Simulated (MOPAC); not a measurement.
MOPAC input (PM7):

```
PM7 FORCE THERMO(298,298) PRECISE LET CHARGE=-1 GEO-OK AUX(PRECISION=9) THREADS=1
C2H

C    -0.00000000 1   -0.00000000 1   -0.52424457 1
C     0.00000000 1    0.00000000 1    0.77464695 1
H     0.00000000 1    0.00000000 1   -1.52590238 1
```

From the last part of the output:

```
     H    3   4.106447   0.629563   4.585566

          HEAT OF FORMATION =      88.275170 KCALS/MOLE

          ZERO POINT ENERGY      10.779 KCAL/MOL

           NORMAL COORDINATE ANALYSIS (Total motion = 1 Angstrom)

   Root No.       1         2         3         4

                 1 Pi      1 Pi      1 Sig     2 Sig

                 828.8     828.8    2700.0    3182.4

   x  C    1   -0.0000    0.0000    0.0640    0.2336
   y  C    1   -0.1224   -0.0034   -0.0000    0.0000
   z  C    1    0.0034   -0.1224    0.0000   -0.0000
   x  C    2    0.0000   -0.0000   -0.1315   -0.1848
   y  C    2    0.0533    0.0015    0.0000   -0.0000
   z  C    2   -0.0015    0.0533   -0.0000    0.0000
   x  H    3    0.0000   -0.0000    0.8045   -0.5816
   y  H    3    0.8239    0.0229    0.0000   -0.0000
   z  H    3   -0.0229    0.8239    0.0000   -0.0000

           MASS-WEIGHTED COORDINATE ANALYSIS (NORMAL COORDINATES)

   Root No.       1         2         3         4

                 1 Pi      1 Pi      1 Sig     2 Sig

                 828.8     828.8    2700.0    3182.4

   x  C    1   -0.0000    0.0000    0.2326    0.6827
   y  C    1   -0.4476   -0.0125   -0.0000    0.0000
   z  C    1    0.0125   -0.4476    0.0000   -0.0000
   x  C    2    0.0000   -0.0000   -0.4780   -0.5400
   y  C    2    0.1949    0.0054    0.0000   -0.0000
   z  C    2   -0.0054    0.1949   -0.0000    0.0000
   x  H    3    0.0000   -0.0000    0.8470   -0.4923
   y  H    3    0.8723    0.0243    0.0000   -0.0000
   z  H    3   -0.0243    0.8723    0.0000   -0.0000

          DESCRIPTION OF VIBRATIONS

 VIBRATION          2    1Pi         ATOM PAIR     ENERGY CONTRIBUTION    RADIAL
 FREQUENCY           828.83         C 1 -- H 3         +94.2% ( 96.2%)      0.0%
 TRANSITION DIPOLE   0.9835         C 1 -- C 2          +5.8% ( 23.8%)      0.0%
 TRAVEL (Ang.)       0.2739
 REDUCED MASS        1.0845
 EFFECTIVE MASS      2.5307
 FORCE CONSTANT      0.4390

 VIBRATION          3    1Sig        ATOM PAIR     ENERGY CONTRIBUTION    RADIAL
 FREQUENCY          2700.02         C 1 -- H 3         +68.2% ( 82.9%)    100.0%
 TRANSITION DIPOLE   0.1110         C 1 -- C 2         +31.8% ( 56.7%)    100.0%
 TRAVEL (Ang.)       0.1454
 REDUCED MASS        1.1809
 EFFECTIVE MASS      4.3525
 FORCE CONSTANT      5.0723

 VIBRATION          4    2Sig        ATOM PAIR     ENERGY CONTRIBUTION    RADIAL
 FREQUENCY          3182.38         C 1 -- C 2         +56.0% ( 83.6%)    100.0%
 TRANSITION DIPOLE   2.3352         C 1 -- H 3         +44.0% ( 74.1%)    100.0%
 TRAVEL (Ang.)       0.0758
 REDUCED MASS        3.6892
 EFFECTIVE MASS      8.9902
 FORCE CONSTANT     22.0136

      SYMMETRY NUMBER FOR POINT-GROUP C*v =  1

          SYSTEM IS A GROUND STATE

 C2H

          MOLECULE IS LINEAR

          THERE ARE  4 GENUINE VIBRATIONS IN THIS SYSTEM
          THIS THERMODYNAMICS CALCULATION IS LIMITED TO
          MOLECULES WHICH HAVE NO INTERNAL ROTATIONS

                    CALCULATED THERMODYNAMIC PROPERTIES
                                          *
   TEMP. (K)   PARTITION FUNCTION   H.O.F.    ENTHALPY  HEAT CAPACITY ENTROPY
                                   KCAL/MOL   CAL/MOLE    CAL/K/MOL  CAL/K/MOL

 298.00  VIB.     0.1038D+01                    88.2950     1.2083     0.3696
         ROT.     0.1569D+03                   592.1869     1.9872    12.0336
         INT.     0.1628D+03                   680.4819     3.1955    12.4032
         TRA.     0.1211D+27                  1480.4672     4.9680    35.5870
         TOT.                       88.275    2160.9490     8.1635    47.9902

   *: NOTE: HEATS OF FORMATION ARE RELATIVE TO THE
            ELEMENTS IN THEIR STANDARD STATE AT 298K
              (=  Standard Enthalpy of Formation).

            Hvib:  Zero-point energy is not included.
                   frequencies of less than zero cm-1 are not included.
            Hrot = (3/2)RT
            Htra = (3/2)RT + pV = (5/2)RT

            Heat capacity is Cp, not Cv

          For more information, see: HTTP://OpenMOPAC.net/Manual/thermochemistry.html

           FORCE CONSTANT IN CARTESIAN COORDINATES (Millidynes/A)

    ATOM   CHEMICAL       X               Y               Z
   NUMBER   SYMBOL  FORCE CONSTANT  FORCE CONSTANT  FORCE CONSTANT

      1       C       36.190883        0.974404        0.974404
      2       C       32.689770        0.185334        0.185334
      3       H        4.563143        0.310797        0.310797

 **********************
 *                    *
 * JOB ENDED NORMALLY *
 *                    *
 **********************

 == MOPAC DONE ==
```

The dipole moment of an ion depends on the origin.
